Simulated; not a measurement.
Reaction (isomerisation): `C=CCCS` → `C=C(C)CS`

Program: an electronic-structure code. Geometries: PBE0-D4/def2-TZVP. ΔE: electronic, gas phase. CCSD(T)/CBS is the MP2 limit (def2-TZVPP, def2-QZVPP) plus CCSD(T) − MP2 in def2-TZVPP, frozen cores. DFT in def2-TZVPP. B3LYP here is the variant with VWN-RPA as its local correlation; programs differ in this. Each species was taken in one conformer, which may not be the lowest.

| level | ΔE (kcal/mol) | difference from CCSD(T)/CBS |
| --- | --- | --- |
| PBE-D4 | -4.8 | -0.8 |
| r2SCAN-D4 | -4.9 | -0.9 |
| PBE0-D4 | -4.6 | -0.6 |
| ωB97X-V | -4.2 | -0.2 |
| ωB97M-V | -4.2 | -0.2 |
| PBE | -4.9 | -0.9 |
| r2SCAN | -4.9 | -0.9 |
| B3LYP | -4.9 | -0.9 |
| HF/def2-TZVPP | -4.6 | -0.6 |
| SCS-MP2/def2-TZVPP | -4.5 | -0.5 |
| CCSD(T)/def2-TZVPP | -4.2 | -0.2 |
| MP2/def2-QZVPP | -4.6 | -0.6 |
| SCS-MP2/def2-QZVPP | -4.4 | -0.4 |
| HF/CBS(def2) | -4.5 | -0.5 |
| MP2/CBS(def2) | -4.6 | -0.6 |
| CCSD/CBS(def2) | -4.0 | 0.0 |
| CCSD(T)/CBS | -4.0 | 0 |

Largest T1 diagnostic among the species: 0.010.

CCSD(T)/CBS has its own doubt, a few kJ/mol and more with outer-core shells, so smaller differences from it don't rank the levels.

Wall times of runs on species here (13 atoms): PBE-D4/def2-TZVPP single point (2 runs), 2.7 to 3.1 s each; CCSD(T)/def2-TZVPP single point (2 runs), 3 to 4.1 min each. They ran on 4 threads of Arm Neoverse V1 or Arm Neoverse V2. The hosts were shared with other jobs. The program was a development build.
